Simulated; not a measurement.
Born–Oppenheimer molecular dynamics of F2H2Si (5 atoms, charge 0, multiplicity 1). It goes on from the last frame of an earlier run, with new velocities.

Computed with RKS B3LYP-D4/6-31G* in the program.

```json
{"ensemble": "NVT, Nosé–Hoover chain", "time step": "0.5 fs", "steps asked": "166", "set temperature": "200 K", "thermostat": "time constant 100 fs, chain length 3 (defaults)", "seed": "999061"}
```

Frames 2.5 fs apart, positions in Å.

Velocities at 15.0 fs (Å/ps):

```
Si 0.68 1.00 3.55
F -1.57 0.02 -1.96
H -25.15 -9.69 -11.18
H 17.68 -3.78 -19.79
F 0.97 -0.79 -1.64
```

```xyz
5
Properties=species:S:1:pos:R:3 time_fs=15.0 energy_less_start_eV=-0.036 T=291
Si -0.192 -0.172 -0.086
F 0.853 0.042 1.068
H 0.591 -0.749 -1.256
H -0.844 1.106 -0.345
F -1.241 -1.259 0.314
5
Properties=species:S:1:pos:R:3 time_fs=17.5 energy_less_start_eV=-0.019 T=247
Si -0.189 -0.170 -0.080
F 0.850 0.042 1.065
H 0.518 -0.761 -1.272
H -0.809 1.108 -0.397
F -1.241 -1.262 0.311
5
Properties=species:S:1:pos:R:3 time_fs=20.0 energy_less_start_eV=-0.003 T=205
Si -0.185 -0.167 -0.078
F 0.850 0.043 1.066
H 0.440 -0.755 -1.270
H -0.795 1.131 -0.445
F -1.244 -1.268 0.310
5
Properties=species:S:1:pos:R:3 time_fs=22.5 energy_less_start_eV=0.023 T=137
Si -0.182 -0.165 -0.081
F 0.854 0.045 1.071
H 0.387 -0.744 -1.277
H -0.791 1.154 -0.474
F -1.249 -1.275 0.311
5
Properties=species:S:1:pos:R:3 time_fs=25.0 energy_less_start_eV=-0.002 T=200
Si -0.181 -0.162 -0.088
F 0.860 0.047 1.079
H 0.377 -0.742 -1.308
H -0.789 1.157 -0.475
F -1.256 -1.282 0.314
5
Properties=species:S:1:pos:R:3 time_fs=27.5 energy_less_start_eV=-0.035 T=285
Si -0.182 -0.159 -0.097
F 0.867 0.049 1.090
H 0.405 -0.740 -1.348
H -0.789 1.142 -0.447
F -1.264 -1.288 0.318
5
Properties=species:S:1:pos:R:3 time_fs=30.0 energy_less_start_eV=-0.041 T=301
Si -0.184 -0.158 -0.109
F 0.875 0.051 1.100
H 0.450 -0.727 -1.364
H -0.799 1.129 -0.400
F -1.271 -1.292 0.323
5
Properties=species:S:1:pos:R:3 time_fs=32.5 energy_less_start_eV=-0.053 T=329
Si -0.185 -0.159 -0.120
F 0.881 0.052 1.108
H 0.497 -0.697 -1.343
H -0.829 1.135 -0.346
F -1.276 -1.293 0.328
5
Properties=species:S:1:pos:R:3 time_fs=35.0 energy_less_start_eV=-0.036 T=283
Si -0.185 -0.163 -0.130
F 0.884 0.053 1.114
H 0.542 -0.656 -1.301
H -0.872 1.151 -0.294
F -1.279 -1.291 0.333
5
Properties=species:S:1:pos:R:3 time_fs=37.5 energy_less_start_eV=0.004 T=180
Si -0.186 -0.167 -0.136
F 0.884 0.052 1.115
H 0.592 -0.619 -1.271
H -0.914 1.151 -0.251
F -1.279 -1.287 0.336
5
Properties=species:S:1:pos:R:3 time_fs=40.0 energy_less_start_eV=0.003 T=182
Si -0.186 -0.170 -0.136
F 0.881 0.051 1.112
H 0.647 -0.594 -1.271
H -0.942 1.121 -0.222
F -1.276 -1.280 0.337
5
Properties=species:S:1:pos:R:3 time_fs=42.5 energy_less_start_eV=-0.006 T=203
Si -0.186 -0.172 -0.131
F 0.875 0.048 1.105
H 0.687 -0.578 -1.286
H -0.958 1.073 -0.215
F -1.271 -1.272 0.337
```

Of the whole run (83 fs, mean temperature of the second half 245 K): The conserved energy stayed within 0.054 meV per atom of its start (net change -0.042 meV per atom), so the integration is sound. The mean temperature of the second half is 23 % above the set value. A run of 0.083 ps of so small a system gives no equilibrium averages.

The run took 3.4 min on 1 thread of AMD EPYC 7B13 (Zen 3), on a shared host, peak memory 0.11 GiB.
